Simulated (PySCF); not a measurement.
Isomers of C4H6F2. Method used: PBE0-D3(BJ)/def2-SVP geometry optimisation, gas phase (PySCF 2.14.0). One conformer each; no zero-point energy, no entropy. No frequencies were run at this level. Point groups hold within 0.08 Å.

Question: Order them by energy at this level, lowest first, and give relative energies in kJ/mol.
A. `[CH2:1]=[CH:2][CH2:3][CH:4]([F:5])[F:6]` with C1–C2–C3–C4 -122°, C2–C3–C4–F5 -60°
B. `[F:1][C@@H:2]1[CH2:3][CH2:4][C@@H:5]1[F:6]` with F1–C2–C3–C4 -143°, C2–C3–C4–C5 22°, C3–C4–C5–F6 89°, F1–C2–C5–C4 144°
C. `[CH3:1]/[CH:2]=[C:3](/[F:4])[CH2:5][F:6]` with C2–C3–C5–F6 -1°
D. `[CH3:1][CH2:2][CH:3]=[C:4]([F:5])[F:6]` with C1–C2–C3–C4 -118°

Answer: A (0.0), D (2.0), B (29.2), C (32.0).

As drawn, the lowest has two fluorines on one carbon, which the highest lacks. Neighbours about 10 kJ/mol apart or less (C=CCC(F)F and CCC=C(F)F; F[C@@H]1CC[C@@H]1F and C/C=C(/F)CF) can change places with a better method, another conformer or zero-point energy.

```json
{"SMILES": "C=CCC(F)F", "E (Eh)": "-355.06131", "E rel (kJ/mol)": "0.0", "dipole (D)": "1.87", "point group": "C1", "A, B, C (MHz)": "8086, 1950, 1676"}
{"SMILES": "CCC=C(F)F", "E (Eh)": "-355.06056", "E rel (kJ/mol)": "2.0", "dipole (D)": "1.41", "point group": "C1", "A, B, C (MHz)": "7946, 1885, 1659"}
{"SMILES": "F[C@@H]1CC[C@@H]1F", "E (Eh)": "-355.05018", "E rel (kJ/mol)": "29.2", "dipole (D)": "2.75", "point group": "C1", "A, B, C (MHz)": "4882, 3835, 2611"}
{"SMILES": "C/C=C(/F)CF", "E (Eh)": "-355.04912", "E rel (kJ/mol)": "32.0", "dipole (D)": "0.10", "point group": "near Cs", "A, B, C (MHz)": "3859, 3410, 1852"}
```

Run times: 4 timed runs behind this (PBE0-D3(BJ)/def2-SVP geometry optimisation; inputs of 12 atoms) took 29 to 75 s of wall time each, on one thread of various Arm Neoverse and Intel Xeon processors (where recorded). Some hosts were shared with other jobs, which can slow a run.
